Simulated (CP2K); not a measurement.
# MP2/3-21G (ngrids 5) run of HF (SMILES F)

Wanted: a single-point energy of HF. 

The calculation is run with CP2K 2026.2.

1 further run of the same task is left out (it didn't finish). Runs told in other sessions of the task aren't counted.

## 1. The molecule

HF: 2 atoms, total charge 0, spin state singlet. As SMILES, `F`. Geometry: relaxed at PBE0-D4/def2-TZVP.

Bond lengths: F1–H2 0.920 Å.

## 2. A single-point energy at MP2/3-21G (ngrids 5)

job.inp reads:

```
&global
    project job
    run_type ENERGY
    print_level MEDIUM
&end global

&force_eval
    method QS
    &dft
        basis_set_file_name ./3_21g.basis
        potential_file_name POTENTIAL
        charge 0
        multiplicity 1
        ! Quickstep
        &qs
            method GAPW
            eps_default 1.0E-10
        &end qs
        &mgrid
            cutoff 220
            rel_cutoff 60
            ngrids 5
        &end mgrid
        &poisson
            periodic NONE
            poisson_solver ANALYTIC
        &end poisson
        ! self-consistent field
        &scf
            scf_guess ATOMIC
            eps_scf 1.0E-06
            max_scf 150
            added_mos 5
            &diagonalization
                algorithm STANDARD
            &end diagonalization
            &mixing
                method DIRECT_P_MIXING
                alpha 0.4
            &end mixing
        &end scf
        ! functional
        &xc
            &xc_functional NONE
            &end xc_functional
            ! exact exchange
            &hf
                fraction 1
                &screening
                    eps_schwarz 1.0E-09
                    screen_on_initial_p F
                &end screening
                &interaction_potential
                    potential_type COULOMB
                &end interaction_potential
                &memory
                    max_memory 1050
                &end memory
            &end hf
            ! correlation from orbitals
            &wf_correlation
                &mp2
                    method DIRECT_CANONICAL
                &end mp2
                memory 900
            &end wf_correlation
        &end xc
        ! extra output
        &print
            &moments
                periodic F
                reference COM
                max_moment 1
            &end moments
            &mo ON
                energies T
                occupation_numbers T
                ndigits 6
                &each
                    qs_scf 0
                &end each
                add_last NUMERIC
            &end mo
            &hirshfeld OFF
            &end hirshfeld
        &end print
    &end dft
    ! atoms, cell and kinds
    &subsys
        &cell
            abc [angstrom] 7.8 7.3 7.4
            periodic NONE
        &end cell
        &coord
            UNIT bohr
            F     -0.7369932     0.2732544    -0.3711422
            H      0.7369932    -0.2732544     0.3711422
        &end coord
        &topology
            &center_coordinates
            &end center_coordinates
        &end topology
        &kind F
            basis_set 3-21G
            potential ALL
        &end kind
        &kind H
            basis_set 3-21G
            potential ALL
        &end kind
    &end subsys
&end force_eval
```

The run is started by

```console
$ OMP_NUM_THREADS=1 cp2k.psmp job.inp > job.out
```

The log of the run:

```text
CP2K| version string:                                       CP2K version 2026.2
[...]
 GLOBAL| Method name                                                        CP2K
[...]
 GLOBAL| Run type                                                         ENERGY
[...]
 DFT| Spin restricted Kohn-Sham (RKS) calculation                            RKS
 DFT| Multiplicity                                                             1
[...]
 DFT| Charge                                                                   0
[...]
 QS| Method:                                                                GAPW
[...]
 QS| Density cutoff [a.u.]:                                                110.0
[...]
 QS| Relative density cutoff [a.u.]:                                        30.0
[...]
                             - Atoms:                                          2
[...]
                             - Spherical basis functions:                     11
[...]
 Number of electrons:                                                         10
[...]
     1 P_Mix/Diag. 0.40E+00    0.1     0.54596650       -99.3453056708 -9.93E+01
[...]
    12 DIIS/Diag.  0.18E-05    0.1     0.00000071       -99.4597205790 -4.69E-11
  *** SCF run converged in    12 steps ***
[...]
  Overlap energy of the core charge distribution:               0.00000002274702
  Self energy of the core charge distribution:               -105.97386364366757
  Core Hamiltonian energy:                                     -3.65832410448048
  Hartree energy:                                              24.15427105553339
  Exchange-correlation energy:                                  0.00000000000000
  Hartree-Fock Exchange energy:                               -10.46619020346401
[...]
                     Mulliken Population Analysis
 #  Atom  Element  Kind  Atomic population                           Net charge
       1     F        1          9.453197                             -0.453197
       2     H        2          0.546803                              0.453197
 # Total charge                             10.000000                 -0.000000
[...]
  Dipole moment [Debye]
    X=  0.1829279E+01 Y= -0.6782376E+00 Z=  0.9212012E+00  Total=      2.1575167
[...]
 ENERGY| Total FORCE_EVAL ( QS ) energy [hartree]            -99.582222718116512
[...]
```

Run time: 1.1 s. Hardware: 1 thread of Arm Neoverse V2, shared host; peak memory 0.25 GiB.

## 3. Summary of results

At MP2/3-21G (ngrids 5):

| quantity | value |
| --- | --- |
| total energy | -99.58222 Eh |
| dipole moment (of the density that the program reports) | 2.16 D |
| HOMO energy (Hartree–Fock orbitals) | -16.29 eV |
| LUMO energy (Hartree–Fock orbitals) | 7.29 eV |
| HOMO–LUMO gap (Hartree–Fock orbitals) | 23.58 eV |
| correlation energy | -122.5 mEh |
